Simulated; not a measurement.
A rate constant, worked out

An elementary step of BH5O, singlet (BH₃ + H₂O → BH₃O ([BH2][OH]) + H₂; B–H, H–O broken or loosened, B–O, H–H formed or tightened). The start structure is the complex of the reactants, bound by 0.63 eV, and the electronic barrier above it is 1.062 eV by CCSD(T) at an estimated basis limit (MP2 extrapolated from triple and quadruple zeta, plus CCSD(T) − MP2 in triple zeta). Basis: def2-TZVPP and def2-QZVPP; cores frozen in the correlated methods. Extrapolation: Hartree–Fock as exp(−7.88 √X), correlation as X^−2.97. Harmonic wavenumbers at PBE0-D4/def2-TZVP, in cm⁻¹:

Start: 175, 508, 611, 655, 954, 1034, 1171, 1182, 1187, 1633, 2470, 2546, 2578, 3802, 3898.

Saddle: 1341i, 505, 809, 825, 1033, 1067, 1105, 1180, 1277, 1397, 2032, 2227, 2577, 2669, 3875.

Work out the transition-state-theory rate constant at 700 K from these numbers alone (harmonic vibrations; rotation, path degeneracy and anharmonicity left out), and the Wigner tunnelling factor. Use 1 cm⁻¹ = 1.2398 × 10⁻⁴ eV and k_B = 8.617 × 10⁻⁵ eV/K.

Zero-point energies, half the sums: start 24404/2 cm⁻¹ = 1.5129 eV; saddle, real modes only, 22578/2 cm⁻¹ = 1.3997 eV.
Barrier with zero-point energy: 1.062 + 1.3997 − 1.5129 = 0.9488 eV.
k_BT = 0.06032 eV, so the barrier is 15.73 k_BT.
Vibrational partition functions from the zero-point level, ln q = −Σ ln(1 − exp(−hν/k_BT)): start 2.877, saddle 1.466.
k = (k_BT/h) exp(ln q‡ − ln q) exp(−E0/k_BT), with log₁₀(k_BT/h in s⁻¹) = 13.16: log₁₀ k = 13.16 + (-1.411 − 15.73)/2.3026 = 5.72, so k ≈ 5 × 10^(5) s⁻¹.
Wigner factor: 1 + (hν‡/k_BT)²/24 = 1 + (2.76)²/24 = 1.32. A change of 1 kcal/mol (0.043 eV) in the barrier would change k by a factor of 2.1 at this temperature.

The T1 diagnostic stays at or below 0.013.

The step is the kind of ligand exchange by which a precursor binds to a hydroxyl group, or is hydrolysed, in atomic layer deposition of oxides.

Labels in which every atom is bracketed show which atoms are joined, not bond orders.

For scale, one of the runs: CCSD(T)/def2-TZVPP, 132 basis functions, launched by `dft run in.yaml --threads 2 --pin off --events-out ev --progress --plain --max-ram 4352MiB`. Time: 6 s of wall clock on 2 CPU threads of an Arm Neoverse V1; the host was shared. Peak host memory: 0.68 GiB.
